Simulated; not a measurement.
Born–Oppenheimer molecular dynamics of ClH4NSi (7 atoms, charge 0, multiplicity 1). It starts at the highest image of a converged band. Of that band: A structure lower than the last end lies on the path between it and the top, so the climb from that side starts below the end, which may itself be a saddle point or a shallow side well. Neighbouring images differ by up to 1.2 eV, so the band resolves the path poorly. A vibrational analysis at the climbing image gives one clearly imaginary mode, 1347i cm⁻¹: a first-order saddle point.

All numbers below come from RKS LDA/6-31G* in the program.

| Quantity | Value |
| --- | --- |
| ensemble | NVE (velocity Verlet) |
| time step | 0.5 fs |
| steps asked | 200 |
| starting velocities drawn for | 300 K |
| seed | 9408 |

Frames 1 fs apart, positions in Å, forces in eV/Å.

Velocities at 35 fs (Å/ps):

```
Si 2.21 -8.12 -11.35
N 6.68 2.35 17.50
H -28.85 -9.75 -30.94
H 11.91 22.87 -23.13
H -41.86 13.02 16.86
Cl -2.84 4.56 3.42
H 4.20 6.82 -9.89
```

```xyz
7
Properties=species:S:1:pos:R:3:forces:R:3 time_fs=35 energy_less_start_eV=-0.716 T=1406
Si 0.329 0.065 -0.491 0.15 0.05 0.39
N 1.008 -0.072 1.666 -1.44 4.44 -1.82
H 0.093 -0.169 2.083 -0.19 -1.43 0.86
H 1.119 0.973 1.828 0.42 -0.96 -0.31
H 1.850 -0.496 1.962 0.99 -1.39 0.87
Cl -0.956 1.832 -0.316 0.49 -0.03 0.20
H -0.768 -0.695 0.214 -0.43 -0.68 -0.20
7
Properties=species:S:1:pos:R:3:forces:R:3 time_fs=36 energy_less_start_eV=-0.616 T=1258
Si 0.331 0.057 -0.502 0.16 0.24 0.39
N 1.014 -0.068 1.682 -3.67 5.39 -2.40
H 0.064 -0.185 2.056 0.55 -1.09 0.60
H 1.133 0.991 1.804 0.23 -1.37 -0.14
H 1.815 -0.491 1.984 2.63 -2.27 1.51
Cl -0.958 1.836 -0.313 0.58 -0.16 0.17
H -0.766 -0.691 0.203 -0.49 -0.73 -0.13
7
Properties=species:S:1:pos:R:3:forces:R:3 time_fs=37 energy_less_start_eV=-0.651 T=1309
Si 0.334 0.049 -0.513 0.10 0.37 0.43
N 1.018 -0.061 1.698 -3.86 4.72 -2.35
H 0.040 -0.211 2.034 1.19 -0.68 0.39
H 1.149 0.996 1.778 0.08 -1.33 0.10
H 1.804 -0.507 2.020 2.30 -2.07 1.38
Cl -0.961 1.841 -0.309 0.66 -0.28 0.15
H -0.768 -0.695 0.191 -0.48 -0.72 -0.11
7
Properties=species:S:1:pos:R:3:forces:R:3 time_fs=38 energy_less_start_eV=-0.766 T=1481
Si 0.336 0.041 -0.524 -0.04 0.45 0.52
N 1.019 -0.050 1.711 -2.23 2.50 -1.67
H 0.028 -0.244 2.017 1.50 -0.24 0.29
H 1.165 0.988 1.753 -0.01 -0.81 0.36
H 1.814 -0.542 2.069 0.42 -0.83 0.50
Cl -0.963 1.845 -0.305 0.74 -0.40 0.12
H -0.775 -0.705 0.178 -0.39 -0.66 -0.12
7
Properties=species:S:1:pos:R:3:forces:R:3 time_fs=39 energy_less_start_eV=-0.761 T=1475
Si 0.338 0.034 -0.535 -0.22 0.48 0.63
N 1.018 -0.037 1.724 -0.52 -0.19 -0.95
H 0.029 -0.280 2.002 1.43 0.16 0.28
H 1.182 0.973 1.732 -0.01 0.13 0.57
H 1.829 -0.585 2.122 -1.25 0.51 -0.45
Cl -0.966 1.849 -0.302 0.81 -0.52 0.10
H -0.786 -0.722 0.164 -0.24 -0.56 -0.17
7
Properties=species:S:1:pos:R:3:forces:R:3 time_fs=40 energy_less_start_eV=-0.641 T=1292
Si 0.341 0.026 -0.545 -0.43 0.49 0.76
N 1.017 -0.025 1.736 0.63 -2.43 -0.50
H 0.045 -0.314 1.990 1.01 0.46 0.33
H 1.199 0.959 1.716 0.04 1.12 0.68
H 1.832 -0.624 2.172 -2.07 1.43 -1.11
Cl -0.968 1.854 -0.298 0.87 -0.64 0.07
H -0.799 -0.744 0.148 -0.05 -0.43 -0.23
7
Properties=species:S:1:pos:R:3:forces:R:3 time_fs=41 energy_less_start_eV=-0.528 T=1120
Si 0.343 0.019 -0.556 -0.64 0.50 0.87
N 1.016 -0.014 1.747 1.43 -3.56 -0.33
H 0.069 -0.344 1.981 0.28 0.63 0.41
H 1.216 0.956 1.707 0.03 1.59 0.73
H 1.815 -0.649 2.210 -2.16 1.88 -1.44
Cl -0.969 1.858 -0.295 0.92 -0.76 0.05
H -0.813 -0.770 0.130 0.13 -0.28 -0.28
7
Properties=species:S:1:pos:R:3:forces:R:3 time_fs=42 energy_less_start_eV=-0.497 T=1071
Si 0.344 0.011 -0.566 -0.81 0.51 0.97
N 1.017 -0.006 1.758 1.97 -3.28 -0.47
H 0.097 -0.367 1.976 -0.59 0.68 0.49
H 1.233 0.967 1.704 -0.15 1.20 0.76
H 1.778 -0.656 2.236 -1.69 1.90 -1.46
Cl -0.971 1.861 -0.291 0.97 -0.87 0.02
H -0.825 -0.799 0.109 0.30 -0.14 -0.32
7
Properties=species:S:1:pos:R:3:forces:R:3 time_fs=43 energy_less_start_eV=-0.512 T=1091
Si 0.346 0.004 -0.576 -0.95 0.53 1.05
N 1.019 0.000 1.769 1.91 -1.93 -0.93
H 0.118 -0.384 1.975 -1.30 0.73 0.50
H 1.249 0.989 1.709 -0.44 0.26 0.80
H 1.726 -0.645 2.247 -0.65 1.40 -1.08
Cl -0.972 1.865 -0.287 1.00 -0.97 0.00
H -0.835 -0.829 0.085 0.43 -0.02 -0.34
7
Properties=species:S:1:pos:R:3:forces:R:3 time_fs=44 energy_less_start_eV=-0.474 T=1030
Si 0.347 -0.003 -0.585 -1.03 0.56 1.10
N 1.022 0.005 1.779 0.74 -0.05 -1.80
H 0.128 -0.395 1.980 -1.54 0.88 0.41
H 1.261 1.014 1.722 -0.70 -0.65 0.82
H 1.667 -0.622 2.248 0.98 0.22 -0.19
Cl -0.973 1.868 -0.284 1.03 -1.06 -0.02
H -0.840 -0.860 0.058 0.51 0.09 -0.33
7
Properties=species:S:1:pos:R:3:forces:R:3 time_fs=45 energy_less_start_eV=-0.341 T=829
Si 0.348 -0.009 -0.594 -1.05 0.62 1.13
N 1.025 0.010 1.788 -1.30 1.76 -2.89
H 0.123 -0.396 1.988 -1.22 1.16 0.24
H 1.266 1.033 1.742 -0.83 -1.18 0.80
H 1.619 -0.597 2.248 2.81 -1.37 1.05
Cl -0.974 1.871 -0.280 1.05 -1.14 -0.03
H -0.841 -0.889 0.028 0.54 0.16 -0.30
7
Properties=species:S:1:pos:R:3:forces:R:3 time_fs=46 energy_less_start_eV=-0.275 T=732
Si 0.349 -0.016 -0.603 -1.01 0.70 1.14
N 1.028 0.016 1.795 -2.74 2.25 -3.34
H 0.107 -0.387 1.998 -0.58 1.41 0.07
H 1.263 1.041 1.770 -0.80 -1.20 0.73
H 1.596 -0.584 2.258 3.55 -2.15 1.69
Cl -0.974 1.874 -0.277 1.06 -1.22 -0.04
H -0.836 -0.917 -0.005 0.52 0.21 -0.24
```

Of the whole run (100 fs, mean temperature of the second half 1138 K): The conserved energy stayed within 0.51 meV per atom of its start (net change 0.075 meV per atom), so the integration is sound. The kinetic energy rose, since the run started high on the potential surface and went downhill. A run of 0.1 ps of so small a system gives no equilibrium averages. The orbitals stay closed-shell, which can raise the energy where a bond breaks towards radicals; this wasn't checked here.

Time of the run: 3.3 min on 1 thread of Arm Neoverse V1, on a shared host, peak memory 0.1 GiB.
